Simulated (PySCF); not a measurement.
# triplet AlH at 6 levels

Wanted: a comparison of 6 runs (U-wB97X-V/def2-SVP, UB2PLYP/def2-SVP, UM06-2X/def2-SVP, NEVPT2(4,4)/def2-SVP, ROCCSD(T)/def2-SVP, FCI/def2-SVP) of triplet AlH. 

The results are computed with PySCF 2.14.0.

10 further runs of the same task are left out: 10 set aside as unsound or not needed.

## 1. The structure to begin with

The species is AlH (2 atoms), meant as a triplet with charge 0. SMILES of the parent species: `[AlH]`. Geometry: relaxed at PBE0-D4/def2-TZVP. That shape belongs to the parent species and isn't relaxed for this state.

Bond lengths: Al1–H2 1.665 Å.

## 2. A single-point energy at U-wB97X-V/def2-SVP (run 1)

Contents of job.py:

```python
from pyscf import gto, dft

mol = gto.Mole()
mol.atom = 'Al -0.000000 0.000000 -0.025640; H 0.000000 -0.000000 1.639110'
mol.verbose = 3
mol.charge = 0
mol.basis = 'def2-svp'
mol.spin = 2
mol.max_memory = 1860
mol.build()

calc0 = dft.UKS(mol)
calc0.xc = 'wb97x-v'
calc0.grids.level = 5
calc0.conv_tol = 1e-10
calc0.nlcgrids.level = 1
calc0.kernel()
if not calc0.converged:
    calc0 = calc0.newton().run(calc0.mo_coeff, calc0.mo_occ)

energy = calc0.e_tot
print('Final energy', energy)
```

Started as:

```sh
$ OMP_NUM_THREADS=1 python job.py
```

Standard output:

```text
WARN: HOMO -0.0224526388901986 >= LUMO -0.195905770801326

converged SCF energy = -242.777665006474  <S^2> = 2.0045481  2S+1 = 3.0030305
Final energy -242.77766500647414
```

Run time: 5.4 s. Hardware: 1 thread of Arm Neoverse V2, shared host; peak memory 0.19 GiB.

## 3. The energy at UB2PLYP/def2-SVP (run 2)

Contents of job.py:

```python
from pyscf import gto, dft, mp

mol = gto.M(
    atom=[
    ('Al', (-0.000000, 0.000000, -0.025640)),
    ('H', (0.000000, -0.000000, 1.639110)),
],
    charge=0,
    verbose=4,
    max_memory=1860,
    spin=2,
    basis='def2-svp',
)

mf = dft.UKS(mol, xc='0.53*HF + 0.47*B88, 0.73*LYP')
mf.grids.level = 5
mf.conv_tol = 1e-10
mf.kernel()
if not mf.converged:
    mf = mf.newton().run(mf.mo_coeff, mf.mo_occ)

pt = mp.MP2(mf, frozen=5).run()
e_final = mf.e_tot + 0.27 * pt.e_corr
print('PT2 part  %.8f' % (0.27 * pt.e_corr))
print('Final energy', e_final)
```

Started as:

```sh
$ OMP_NUM_THREADS=1 python job.py
```

Standard output:

```text
PySCF version 2.14.0

[... 51 lines left out ...]
[... the frontier-level lines of each cycle are left out ...]
[... 3 lines left out ...]
[... 42 lines left out ...]
converged SCF energy = -242.691626730927  <S^2> = 2.0071678  2S+1 = 3.0047747
[... 1 line left out ...]
******** <class 'pyscf.mp.ump2.UMP2'> ********
nocc = (np.int64(3), np.int64(1)), nmo = (18, 18)
frozen orbitals 5
E(UMP2) = -242.736185812043  E_corr = -0.0445590811160308
E(SCS-UMP2) = -242.740289880122  E_corr = -0.0486631491957694
E_corr(same-spin) = -0.00554740170400094
E_corr(oppo-spin) = -0.0390116794120298
PT2 part  -0.01203095
Final energy -242.70365768282784
```

It took 2 s on 1 thread of Arm Neoverse V2, shared host; peak memory 0.18 GiB.

Runs 3 to 5 aren't shown in full; the table further down has their settings and results.

## 4. A single-point energy at FCI/def2-SVP (run 6)

Contents of calc.py:

```python
from pyscf import gto, scf, mcscf

system = gto.Mole()
system.atom = '''
Al     0.000000     0.000000    -0.048453
H      0.000000     0.000000     3.097469
'''
system.verbose = 3
system.unit = 'bohr'
system.spin = 2
system.max_memory = 1860
system.charge = 0
system.basis = 'def2-svp'
system.build()

calc0 = scf.ROHF(system)
calc0.conv_tol = 1e-10
calc0.kernel()
if not calc0.converged:
    calc0 = calc0.newton().run(calc0.mo_coeff, calc0.mo_occ)

cas = mcscf.CASCI(calc0, calc0.mo_coeff.shape[-1] - 5, (system.nelec[0] - 5, system.nelec[1] - 5))  # full CI above the frozen core
cas.fix_spin_(ss=2.0)
cas.kernel()
e_final = cas.e_tot
print('Final energy', e_final)
```

Started as:

```sh
$ OMP_NUM_THREADS=1 python calc.py
```

Standard output:

```text
converged SCF energy = -242.326639696713
CASCI E = -242.376397541442  E(CI) = -3.41265756924119  S^2 = 2.0000000
Final energy -242.37639754144195
```

Wall time 1.9 s (1 thread of Arm Neoverse V2, shared host); peak memory 0.12 GiB.

## 5. The series

```
run                 level  nlc grid  frozen core orbitals  energy (Eh)  dipole moment (D) of the reference   ⟨S²⟩  wall time
  1    U-wB97X-V/def2-SVP         1                     –  -242.777665                                0.75  2.005      5.4 s
  2      UB2PLYP/def2-SVP         –                     5  -242.703658                                0.85  2.007        2 s
  3      UM06-2X/def2-SVP         –                     –  -242.806640                                0.83  2.003      3.3 s
  4  NEVPT2(4,4)/def2-SVP         –                     –  -242.371752                                1.20      –      0.9 s
  5    ROCCSD(T)/def2-SVP         –                     5  -242.375951                                1.20  2.000      0.8 s
  6          FCI/def2-SVP         –                     5  -242.376398                                1.20      –      1.9 s
```

## 6. Outcome

```
                                          quantity          value
                               run 6: total energy  -242.37640 Eh
       run 6: dipole moment (Hartree–Fock density)         1.20 D
run 6: correlation energy (5 core orbitals frozen)      -49.8 mEh
```

**Reading.** Against full CI in this basis: ROCCSD(T) +0.4 mEh. Over runs 1, 2, 3 the dipole moment (its size) runs from 0.75 D (U-wB97X-V/def2-SVP) to 0.85 D (UB2PLYP/def2-SVP). A double hybrid's value is that of its SCF part. Totals of different functionals can't be ranked against each other. All runs together took 14 s, the longest 5.4 s.
